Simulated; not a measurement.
System: CH3N, net charge 0, singlet state. 
Geometry from a B3LYP-D3(BJ)/def2-TZVP optimisation:
```xyz
5

C     -0.5561     0.1803     0.0310
N      0.6007    -0.3213    -0.0448
H     -1.4210    -0.4825    -0.0049
H     -0.7700     1.2493     0.1322
H      1.3223     0.4006     0.0002
```

Parts of the frozen-core correlation energy in cc-pVDZ (hartree). Frozen orbitals: 2; correlated occupied orbitals by spin: 6 and 6; virtual: 35 and 35. No spin-orbit coupling. Non-relativistic.

```tsv
term	value
reference (HF)	-94.03930
MP2 opposite-spin	…
MP2 same-spin	-0.07116
CCSD correlation	…
(T)	…
CCSDT minus CCSD(T)	-0.00046
T1 diagnostic	0.012
largest doubles amplitude	0.135
```

Problem. Some entries are withheld; supply them.

Solution. 
- MP2 opposite-spin, value: -0.22974
- CCSD correlation, value: -0.32430
- (T), value: -0.01040
